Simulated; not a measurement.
Input file:

```yaml
crystal:
  periodic: [false, false, false]
  atoms:
    - {symbol: B, position_ang: [0.000000, -0.307706, 1.826587]}
    - {symbol: Si, position_ang: [0.000000, 0.244910, 0.047705]}
    - {symbol: C, position_ang: [0.000000, -0.300317, -1.540627]}
    - {symbol: H, position_ang: [0.000000, 0.054790, -2.562688]}
basis:
  gaussian: {orbitals: cc-pVDZ}
total_charge: 1
magnetization: {spin_polarized: false, initial_magnetization: 3}
hamiltonian: {xc: hf}
output: {orbitals: {seedname: orbitals}}
```

```sh
$ dft run in.yaml --threads 1 --pin off --events-out ev --progress --plain --max-ram 2393MiB
```

Output:

```
495 factors; integrals over basis functions are off by at most 7.0e-4 eV
mean field evaluation 1: about -9559.3043 eV, gradient 2.9e1 eV
mean field evaluation 2: about -9559.3074 eV, gradient 2.9e1 eV
mean field evaluation 4: about -9563.7596 eV, gradient 6.9e0 eV
mean field evaluation 8: about -9564.6188 eV, gradient 1.2e0 eV
mean field evaluation 16: about -9564.7172 eV, gradient 1.5e-5 eV
mean field evaluation 32: about -9565.0765 eV, gradient 1.1e-5 eV
mean field evaluation 64: about -9563.1481 eV, gradient 8.9e0 eV
mean field evaluation 96: about -9563.6976 eV, gradient 9.8e-1 eV
mean field evaluation 128: about -9564.9760 eV, gradient 1.8e0 eV
mean field evaluation 160: about -9559.5814 eV, gradient 1.5e1 eV
mean field evaluation 192: about -9564.2010 eV, gradient 6.5e-1 eV
mean field evaluation 224: about -9564.4271 eV, gradient 5.2e0 eV
mean field evaluation 256: about -9563.5449 eV, gradient 5.0e0 eV
mean field evaluation 288: about -9563.6631 eV, gradient 6.1e0 eV
mean field -9565.07652605 eV, -351.5100788904 hartree, gradient 4.0e-6 eV, S^2 3.750000; 11 other end points of the search recorded, 0 dependent functions left out
reference -9565.07652605 eV, -351.5100788904 hartree; 14, 11 occupied and 37, 40 virtual orbitals, 495 factors
Total energy: -9565.07652605 eV, -351.5100788904 hartree
```

Ran on 1 thread of Arm Neoverse V1, shared host: 2.5 s wall, 0.08 GiB peak host memory.
